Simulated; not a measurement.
# CH3Cl + H2: molecular dynamics

Purpose: to follow the two partners and see whether they stay together, part or react. The start is relaxed first. Runs: 100 steps of 0.5 fs at constant energy, with velocities drawn for 700 K; 100 steps of 0.25 fs under a Langevin thermostat at 500 K; 100 steps of 0.25 fs under a Langevin thermostat at 200 K. SMILES of the start: [H][H].CCl.

Program: an electronic-structure code. Level of theory: RKS B3LYP/def2-SVP. These are calculated values, not measurements.

**1. The system as given**

Bond lengths: C3–Cl4 1.777 Å, C3–H5 1.085 Å, C3–H6 1.086 Å, C3–H7 1.086 Å. Angles: Cl4–C3–H5 108.2°, Cl4–C3–H6 108.2°, Cl4–C3–H7 108.2°, H5–C3–H6 110.6°, H5–C3–H7 110.8°, H6–C3–H7 110.7°.

Structure file:

```xyz
7

H     0.1322   -0.2659   -2.9674
H    -0.1740    0.3315   -2.5739
C    -0.0905    0.0603    1.0196
Cl    1.0697   -0.7995    2.0554
H     0.0412    1.1264    1.1753
H    -1.0921   -0.2468    1.3042
H     0.1135   -0.2061   -0.0132
```

**2. Preparing the start**

The input, input.yaml:

```yaml
crystal:
  periodic: [false, false, false]
  atoms:
    - { symbol: H, position_ang: [0.1322, -0.2659, -2.9674] }
    - { symbol: H, position_ang: [-0.174, 0.3315, -2.5739] }
    - { symbol: C, position_ang: [-0.0905, 0.0603, 1.0196] }
    - { symbol: Cl, position_ang: [1.0697, -0.7995, 2.0554] }
    - { symbol: H, position_ang: [0.0412, 1.1264, 1.1753] }
    - { symbol: H, position_ang: [-1.0921, -0.2468, 1.3042] }
    - { symbol: H, position_ang: [0.1135, -0.2061, -0.0132] }
basis:
  gaussian: { orbitals: def2-SVP }
hamiltonian:
  xc: b3lyp
relax:
  f_tol: 0.02
  max_steps: 40
scf:
  lower_state_search: "off"
```

The run is started by

```sh
> dft run input.yaml --threads 1 --pin off --max-ram 2048MiB --backend cpu --events-out ev --progress --plain --runs-dir out
```

Standard output, shortened:

```text
Warning: RAYON_NUM_THREADS=1 ignored (pool sized by the plan → 1); use --threads N
[...]
Functional definition: B3LYP
[...]
603 factors; integrals over basis functions are off by at most 3.5e-4 eV
[...]
mean field -13636.16236822 eV, -501.1197241092 hartree, gradient 5.7e-6 eV, S^2 0.000000; 0 other end points of the search recorded, 0 dependent functions left out
[...]
reference -13636.16258710 eV, -501.1197321530 hartree; 14, 14 occupied and 43, 43 virtual orbitals, 603 factors
relax step   1: F+E_penalty+E_count = -13636.16236822 eV  Δ(F+E_penalty+E_count) = +0.000e0 eV  max|allowed force component| = 4.508e-1 eV/Å  Δτ_max = 0.0000 Å  (11 SCF iters, accepted)
[...]
relax step   4: F+E_penalty+E_count = -13636.18273832 eV  Δ(F+E_penalty+E_count) = -3.078e-4 eV  max|allowed force component| = 1.919e-2 eV/Å  Δτ_max = 0.0382 Å  (12 SCF iters, accepted)
[...]
relax step   7: F+E_penalty+E_count = -13636.18380431 eV  Δ(F+E_penalty+E_count) = -3.963e-4 eV  max|allowed force component| = 3.686e-3 eV/Å  Δτ_max = 0.0367 Å  (17 SCF iters, accepted)
[...]
relax step  10: F+E_penalty+E_count = -13636.18404365 eV  Δ(F+E_penalty+E_count) = -1.262e-4 eV  max|allowed force component| = 1.400e-2 eV/Å  Δτ_max = 0.0173 Å  (12 SCF iters, accepted)
[...]
relax step  13: F+E_penalty+E_count = -13636.18377956 eV  Δ(F+E_penalty+E_count) = +4.108e-4 eV  max|allowed force component| = 1.883e-1 eV/Å  Δτ_max = 0.0487 Å  (16 SCF iters, rejected (line search))
[...]
relax step  14: F+E_penalty+E_count = -13636.18413479 eV  Δ(F+E_penalty+E_count) = +5.557e-5 eV  max|allowed force component| = 5.883e-2 eV/Å  Δτ_max = 0.0020 Å  (12 SCF iters, rejected (line search))
[...]
relax step  15: F+E_penalty+E_count = -13636.18420720 eV  Δ(F+E_penalty+E_count) = -1.685e-5 eV  max|allowed force component| = 2.415e-3 eV/Å  Δτ_max = 0.0010 Å  (10 SCF iters, accepted)
Total energy: -13636.18443092 eV, -501.1205348986 hartree
Atom 0 at     0.158003    -0.310858    -2.992158 Å, force     0.001509    -0.002415     0.001985 eV/Å
Atom 1 at    -0.187382     0.361516    -2.907007 Å, force    -0.001206     0.001981    -0.001947 eV/Å
Atom 2 at    -0.090939     0.063159     1.099746 Å, force     0.001034    -0.000533     0.000237 eV/Å
Atom 3 at     1.104186    -0.842795     2.086032 Å, force     0.000203    -0.000224    -0.001021 eV/Å
Atom 4 at     0.031587     1.136951     1.290430 Å, force    -0.000144     0.000091     0.000921 eV/Å
Atom 5 at    -1.101687    -0.255719     1.384465 Å, force    -0.000476     0.000049    -0.000108 eV/Å
Atom 6 at     0.086232    -0.152355     0.038493 Å, force    -0.000919     0.001051    -0.000068 eV/Å
Dipole moment:    -0.251529     0.189864    -0.220163 e Å
Checks for a lower state left out: stability, starts, cluster_reference, orbital_swaps, neighbouring_geometries, increment
```

It took 8.6 s on 1 thread of Intel Xeon 6975P-C (Granite Rapids), shared host; peak memory 0.11 GiB.

The steps of the relaxation:

```csv
step,energy from step 1 (eV),largest force component (eV/Å)
1,0.0000,0.4508
2,-0.0186,0.1151
3,-0.0201,0.0427
4,-0.0204,0.0192
5,-0.0206,0.1194
6,-0.0210,0.0572
7,-0.0214,0.0037
8,-0.0215,0.0209
9x,-0.0214,0.1570
10,-0.0217,0.0140
11x,-0.0126,0.6852
12,-0.0218,0.0219
13x,-0.0214,0.1883
14x,-0.0218,0.0588
15,-0.0218,0.0024
```

Step 1 is the start. 4 steps were tried and not accepted (marked x).

After: Bond lengths: C3–Cl4 1.795 Å, C3–H5 1.097 Å, C3–H6 1.097 Å, C3–H7 1.097 Å. Angles: Cl4–C3–H5 108.9°, Cl4–C3–H6 108.9°, Cl4–C3–H7 109.0°, H5–C3–H6 110.0°, H5–C3–H7 110.0°, H6–C3–H7 110.0°.

**3. Run 1**

100 steps of 0.5 fs at constant energy, with velocities drawn for 700 K, from the relaxed start.

The input, input.yaml:

```yaml
crystal:
  periodic: [false, false, false]
  atoms:
    - { symbol: H, position_ang: [0.158003, -0.310858, -2.992158] }
    - { symbol: H, position_ang: [-0.187382, 0.361516, -2.907007] }
    - { symbol: C, position_ang: [-0.090939, 0.063159, 1.099746] }
    - { symbol: Cl, position_ang: [1.104186, -0.842795, 2.086032] }
    - { symbol: H, position_ang: [0.031587, 1.136951, 1.29043] }
    - { symbol: H, position_ang: [-1.101687, -0.255719, 1.384465] }
    - { symbol: H, position_ang: [0.086232, -0.152355, 0.038493] }
basis:
  gaussian: { orbitals: def2-SVP }
hamiltonian:
  xc: b3lyp
md:
  timestep: 0.5
  n_steps: 100
  ensemble: nve
  temperature: 700.0
  initial_velocities: maxwell_boltzmann
  seed: 635844
scf:
  lower_state_search: "off"
```

The run is started by

```sh
> dft run input.yaml --threads 1 --pin off --max-ram 2048MiB --backend cpu --events-out ev --progress --plain --runs-dir out
```

Standard output, shortened:

```text
Warning: RAYON_NUM_THREADS=1 ignored (pool sized by the plan → 1); use --threads N
[...]
Functional definition: B3LYP
[...]
604 factors; integrals over basis functions are off by at most 3.7e-4 eV
[...]
mean field -13636.18420653 eV, -501.1205266522 hartree, gradient 1.2e-6 eV, S^2 0.000000; 0 other end points of the search recorded, 0 dependent functions left out
[...]
reference -13636.18443006 eV, -501.1205348669 hartree; 14, 14 occupied and 43, 43 virtual orbitals, 604 factors
md step     0: t =     0.00 fs  T =   700.0 K  F+E_penalty+E_count = -13636.18420653 eV  E_kin = 0.452410 eV  conserved = -13635.73179653 eV  (12 SCF iters)
[...]
md step    12: t =     6.00 fs  T =   343.7 K  F+E_penalty+E_count = -13635.94878796 eV  E_kin = 0.222113 eV  conserved = -13635.72667455 eV  (17 SCF iters)
[...]
md step    24: t =    12.00 fs  T =   509.5 K  F+E_penalty+E_count = -13636.05771503 eV  E_kin = 0.329272 eV  conserved = -13635.72844323 eV  (17 SCF iters)
[...]
md step    36: t =    18.00 fs  T =   362.2 K  F+E_penalty+E_count = -13635.96223616 eV  E_kin = 0.234093 eV  conserved = -13635.72814302 eV  (17 SCF iters)
[...]
md step    48: t =    24.00 fs  T =   439.7 K  F+E_penalty+E_count = -13636.01105596 eV  E_kin = 0.284172 eV  conserved = -13635.72688351 eV  (17 SCF iters)
md step    49: t =    24.50 fs  T =   409.2 K  F+E_penalty+E_count = -13635.98986515 eV  E_kin = 0.264476 eV  conserved = -13635.72538917 eV  (17 SCF iters)
```

**4. More of the same log: dynamics from the start**

Output, continued, shortened:

```text
md step    50: t =    25.00 fs  T =   445.1 K  F+E_penalty+E_count = -13636.01413348 eV  E_kin = 0.287660 eV  conserved = -13635.72647344 eV  (17 SCF iters)
[...]
md step    62: t =    31.00 fs  T =   534.0 K  F+E_penalty+E_count = -13636.07552911 eV  E_kin = 0.345123 eV  conserved = -13635.73040568 eV  (16 SCF iters)
[...]
md step    74: t =    37.00 fs  T =   497.0 K  F+E_penalty+E_count = -13636.04947244 eV  E_kin = 0.321187 eV  conserved = -13635.72828572 eV  (17 SCF iters)
[...]
md step    86: t =    43.00 fs  T =   476.1 K  F+E_penalty+E_count = -13636.03605188 eV  E_kin = 0.307700 eV  conserved = -13635.72835153 eV  (17 SCF iters)
[...]
md step    98: t =    49.00 fs  T =   511.9 K  F+E_penalty+E_count = -13636.06068499 eV  E_kin = 0.330850 eV  conserved = -13635.72983548 eV  (17 SCF iters)
[...]
Total energy: -13635.99961266 eV, -501.1137429529 hartree
Atom 0 at    -0.623338     1.006994    -3.775449 Å, force     0.263234    -0.907879    -0.629608 eV/Å
Atom 1 at    -0.438239     0.369293    -4.215492 Å, force    -0.263446     0.908243     0.629236 eV/Å
Atom 2 at    -0.030211    -0.057258     1.014220 Å, force     1.802188     2.083907    -0.578155 eV/Å
Atom 3 at     1.101840    -0.830468     2.187059 Å, force    -0.047022     0.071587    -0.167016 eV/Å
Atom 4 at     0.384155     1.005284     0.717582 Å, force    -0.913265    -1.646868     0.990790 eV/Å
Atom 5 at    -1.003150    -0.021799     1.494036 Å, force    -0.417434     0.094768    -0.206971 eV/Å
Atom 6 at     0.026213    -0.578910     0.059676 Å, force    -0.424255    -0.603758    -0.038276 eV/Å
Dipole moment:    -0.230702     0.157990    -0.255563 e Å
Checks for a lower state left out: stability, starts, cluster_reference, orbital_swaps, neighbouring_geometries, increment
```

It took 50 s on 1 thread of Intel Xeon 6975P-C (Granite Rapids), shared host; peak memory 0.11 GiB.

**5. Frames and traces**

One step in 6; energies are changes from step 0:

```csv
time (fs),T (K),potential energy change (meV/atom),total energy change (meV/atom),closest contact of the partners (Å)
0.0,700,0.0,0.00,3.00
3.0,475,21.1,0.35,3.03
6.0,344,33.6,0.73,3.02
9.0,393,29.2,0.84,3.04
12.0,509,18.1,0.48,3.04
15.0,579,11.3,0.12,3.09
18.0,362,31.7,0.52,3.14
21.0,471,21.8,0.62,3.11
24.0,440,24.7,0.70,3.23
27.0,500,18.8,0.35,3.27
30.0,401,28.1,0.52,3.35
33.0,519,17.2,0.50,3.51
36.0,454,23.4,0.62,3.61
39.0,391,29.0,0.44,3.80
42.0,523,16.6,0.22,3.90
45.0,453,23.5,0.69,3.99
48.0,498,19.4,0.73,4.13
50.0,419,26.4,0.49,4.20
```

time (fs), T (K) and a bar:
```
      0.0        700 ##############################
      2.0        388 #########
      4.5        474 ###############
      6.5        351 #######
      8.5        397 ##########
     11.0        662 ###########################
     13.0        335 ######
     15.0        579 ######################
     17.5        325 #####
     19.5        423 ############
     21.5        519 ##################
     24.0        440 #############
     26.0        581 ######################
     28.5        251 
     30.5        486 ################
     32.5        497 ################
     35.0        474 ###############
     37.0        497 ################
     39.0        391 #########
     41.5        479 ###############
     43.5        430 ############
     45.5        526 ##################
     48.0        498 ################
     50.0        419 ###########
```

**6. Frames from the trajectory**

Positions (Å) and forces (eV/Å):

```xyz
7
time_fs=6.0 T=344 dE=0.2354
H     0.141   -0.243   -2.989   -1.153    1.843   -0.455
H    -0.295    0.454   -3.161    1.155   -1.845    0.456
C    -0.095    0.055    1.082    1.126    1.470    0.230
Cl    1.105   -0.845    2.101    0.102    0.285   -0.110
H     0.066    1.196    1.149   -0.337   -1.547    0.413
H    -1.051   -0.280    1.486   -0.404    0.234   -0.521
H     0.135   -0.168    0.033   -0.490   -0.441   -0.013
7
time_fs=12.5 T=400 dE=0.1992
H     0.076   -0.089   -2.994   -1.111    1.415   -1.100
H    -0.365    0.472   -3.428    1.112   -1.416    1.100
C    -0.077    0.056    1.067   -0.753   -3.468    0.006
Cl    1.107   -0.844    2.115   -0.196    0.348   -0.243
H     0.050    1.072    1.158    0.611    2.764    0.188
H    -1.089   -0.220    1.417    0.230    0.097   -0.068
H     0.035   -0.313    0.034    0.107    0.261    0.118
7
time_fs=19.0 T=424 dE=0.1810
H    -0.027    0.108   -3.049   -0.285    0.264   -0.468
H    -0.397    0.447   -3.644    0.286   -0.264    0.467
C    -0.066    0.019    1.059   -0.017    1.963    0.367
Cl    1.107   -0.840    2.127   -0.402    0.058   -0.216
H     0.136    1.177    1.169   -0.231   -2.197   -0.638
H    -1.115   -0.135    1.348    0.113   -0.192    0.558
H    -0.022   -0.386    0.038    0.537    0.368   -0.070
7
time_fs=25.0 T=445 dE=0.1701
H    -0.139    0.293   -3.157    1.085   -0.516    2.537
H    -0.408    0.421   -3.787   -1.085    0.516   -2.538
C    -0.063    0.002    1.059    0.097   -1.239   -0.121
Cl    1.104   -0.836    2.136   -0.074   -0.136    0.020
H     0.229    1.009    1.026    0.267    1.948    0.246
H    -1.084   -0.116    1.437   -0.015   -0.084   -0.098
H     0.074   -0.348    0.031   -0.276   -0.487   -0.046
7
time_fs=31.0 T=534 dE=0.1087
H    -0.237    0.466   -3.241    0.181    0.055    0.650
H    -0.434    0.407   -3.954   -0.181   -0.054   -0.650
C    -0.049   -0.019    1.053    0.859    1.487   -0.452
Cl    1.099   -0.832    2.145    0.289   -0.247    0.253
H     0.292    1.071    0.955   -0.742   -1.151    0.382
H    -1.053   -0.123    1.503    0.150    0.124   -0.546
H     0.096   -0.429    0.034   -0.556   -0.213    0.364
7
time_fs=37.5 T=517 dE=0.1214
H    -0.361    0.673   -3.359   -0.158   -0.571   -1.430
H    -0.444    0.372   -4.108    0.158    0.571    1.430
C    -0.017   -0.025    1.038   -0.284    0.791    0.225
Cl    1.097   -0.831    2.158    0.315   -0.104    0.262
H     0.214    1.072    0.967    0.106   -0.907   -0.338
H    -1.023   -0.102    1.431   -0.520   -0.019    0.443
H    -0.043   -0.589    0.109    0.383    0.239   -0.592
7
time_fs=44.0 T=401 dE=0.1985
H    -0.501    0.873   -3.542    0.173   -1.452   -1.804
H    -0.438    0.344   -4.197   -0.173    1.452    1.803
C    -0.007   -0.032    1.025   -1.846   -2.244    0.047
Cl    1.099   -0.831    2.173    0.150    0.099    0.013
H     0.227    0.980    0.869    0.787    1.653   -0.359
H    -1.043   -0.071    1.440    0.516    0.045    0.016
H    -0.068   -0.626    0.085    0.392    0.446    0.285
7
time_fs=50.0 T=419 dE=0.1848
H    -0.623    1.007   -3.775    0.263   -0.908   -0.630
H    -0.438    0.369   -4.215   -0.263    0.908    0.629
C    -0.030   -0.057    1.014    1.802    2.084   -0.578
Cl    1.102   -0.831    2.187   -0.047    0.072   -0.167
H     0.384    1.005    0.718   -0.913   -1.647    0.991
H    -1.003   -0.022    1.494   -0.417    0.095   -0.207
H     0.026   -0.579    0.060   -0.424   -0.604   -0.038
```

On run 1: The temperature starts at 700 K and averages 463 K in the second half, where it ranges from 251 to 607 K. The total energy strays from its start by at most 1.02 meV/atom, 2.4 % of the mean kinetic energy, fair for a step of 0.5 fs. The bonding pattern survives the run. The partners' closest contact goes from 3.00 to 4.20 Å: they drift apart.

**7. Run 2**

100 steps of 0.25 fs under a Langevin thermostat at 500 K, from the relaxed start.

input.yaml, as its differences from that of step 3:

```diff
@@ -15,8 +15,9 @@
 md:
-  timestep: 0.5
+  timestep: 0.25
   n_steps: 100
-  ensemble: nve
-  temperature: 700.0
+  ensemble: nvt_langevin
+  temperature: 500.0
   initial_velocities: maxwell_boltzmann
-  seed: 635844
+  seed: 989722
+  friction: 0.02
 scf:
```

The run is started by

```sh
> dft run input.yaml --threads 1 --pin off --max-ram 2048MiB --backend cpu --events-out ev --progress --plain --runs-dir out
```

Standard output, shortened:

```text
Warning: RAYON_NUM_THREADS=1 ignored (pool sized by the plan → 1); use --threads N
[...]
Functional definition: B3LYP
[...]
604 factors; integrals over basis functions are off by at most 3.7e-4 eV
[...]
mean field -13636.18420653 eV, -501.1205266522 hartree, gradient 1.2e-6 eV, S^2 0.000000; 0 other end points of the search recorded, 0 dependent functions left out
[...]
reference -13636.18443006 eV, -501.1205348669 hartree; 14, 14 occupied and 43, 43 virtual orbitals, 604 factors
md step     0: t =     0.00 fs  T =   428.6 K  F+E_penalty+E_count = -13636.18420653 eV  E_kin = 0.387780 eV  (12 SCF iters)
[...]
md step    12: t =     3.00 fs  T =   249.1 K  F+E_penalty+E_count = -13636.03985045 eV  E_kin = 0.225378 eV  (12 SCF iters)
[...]
md step    24: t =     6.00 fs  T =   257.4 K  F+E_penalty+E_count = -13636.10867642 eV  E_kin = 0.232900 eV  (12 SCF iters)
[...]
md step    36: t =     9.00 fs  T =   297.6 K  F+E_penalty+E_count = -13636.10797508 eV  E_kin = 0.269243 eV  (12 SCF iters)
[...]
md step    48: t =    12.00 fs  T =   343.8 K  F+E_penalty+E_count = -13636.12765531 eV  E_kin = 0.311035 eV  (12 SCF iters)
md step    49: t =    12.25 fs  T =   335.0 K  F+E_penalty+E_count = -13636.11834896 eV  E_kin = 0.303071 eV  (12 SCF iters)
```

**8. More of the same log: dynamics from the start**

Output, continued, shortened:

```text
md step    50: t =    12.50 fs  T =   358.7 K  F+E_penalty+E_count = -13636.10835222 eV  E_kin = 0.324523 eV  (12 SCF iters)
[...]
md step    62: t =    15.50 fs  T =   440.7 K  F+E_penalty+E_count = -13636.10520214 eV  E_kin = 0.398771 eV  (12 SCF iters)
[...]
md step    74: t =    18.50 fs  T =   314.8 K  F+E_penalty+E_count = -13635.95408277 eV  E_kin = 0.284822 eV  (12 SCF iters)
[...]
md step    86: t =    21.50 fs  T =   494.6 K  F+E_penalty+E_count = -13636.07249072 eV  E_kin = 0.447539 eV  (12 SCF iters)
[...]
md step    98: t =    24.50 fs  T =   414.3 K  F+E_penalty+E_count = -13636.08177850 eV  E_kin = 0.374860 eV  (13 SCF iters)
[...]
md step    99: t =    24.75 fs  T =   421.5 K  F+E_penalty+E_count = -13636.09389116 eV  E_kin = 0.381381 eV  (13 SCF iters)
[...]
md step   100: t =    25.00 fs  T =   421.4 K  F+E_penalty+E_count = -13636.10558356 eV  E_kin = 0.381281 eV  (12 SCF iters)
Total energy: -13636.10581400 eV, -501.1176457800 hartree
Atom 0 at    -0.701112    -0.237636    -3.474143 Å, force     0.452416     0.880696     0.416644 eV/Å
Atom 1 at    -0.366832     0.415024    -3.168645 Å, force    -0.451437    -0.879679    -0.416572 eV/Å
Atom 2 at     0.056178     0.100549     0.986244 Å, force     1.373139     0.078694    -0.411195 eV/Å
Atom 3 at     1.062422    -0.869743     2.151094 Å, force     0.038348     0.272138    -0.257830 eV/Å
Atom 4 at     0.046245     1.156433     1.313710 Å, force    -0.004525    -0.288020    -0.117246 eV/Å
Atom 5 at    -0.911288    -0.348032     1.057785 Å, force    -1.039776    -0.151483    -0.198342 eV/Å
Atom 6 at     0.479295     0.002655    -0.057761 Å, force    -0.368166     0.087655     0.984542 eV/Å
Dipole moment:    -0.224620     0.203754    -0.253014 e Å
Checks for a lower state left out: stability, starts, cluster_reference, orbital_swaps, neighbouring_geometries, increment
```

It took 49 s on 1 thread of Intel Xeon 6975P-C (Granite Rapids), shared host; peak memory 0.11 GiB.

**9. Frames and traces**

The trajectory, every 4 steps (energies from step 0):

```csv
time (fs),T (K),potential energy change (meV/atom),closest contact of the partners (Å)
0.0,429,0.0,3.00
1.0,360,7.0,2.98
2.0,277,18.2,2.97
3.0,249,20.6,2.98
4.0,281,13.4,3.01
5.0,289,8.6,3.04
6.0,257,10.8,3.08
7.0,202,14.4,3.11
8.0,229,14.2,3.12
9.0,298,10.9,3.12
10.0,288,7.7,3.11
11.0,317,5.0,3.12
12.0,344,8.1,3.12
13.0,350,13.4,3.13
14.0,342,14.2,3.15
15.0,375,11.1,3.17
16.0,421,13.6,3.18
17.0,386,22.6,3.21
18.0,319,31.1,3.23
19.0,311,32.3,3.24
20.0,381,26.2,3.24
21.0,480,17.9,3.23
22.0,455,16.0,3.22
23.0,372,19.2,3.21
24.0,388,17.6,3.22
25.0,421,11.2,3.25
```

time (fs), T (K) and a bar:
```
      0.0        429 ########################
      1.0        360 #################
      2.2        262 ######
      3.2        270 #######
      4.2        264 ######
      5.5        286 ########
      6.5        218 #
      7.5        208 
      8.8        247 ####
      9.8        276 #######
     10.8        300 ##########
     12.0        344 ###############
     13.0        350 ###############
     14.2        350 ###############
     15.2        403 #####################
     16.2        418 #######################
     17.5        361 #################
     18.5        315 ############
     19.5        349 ###############
     20.8        473 #############################
     21.8        484 ##############################
     22.8        419 #######################
     24.0        388 ####################
     25.0        421 #######################
```

(Part 1 of 2 ends here.)
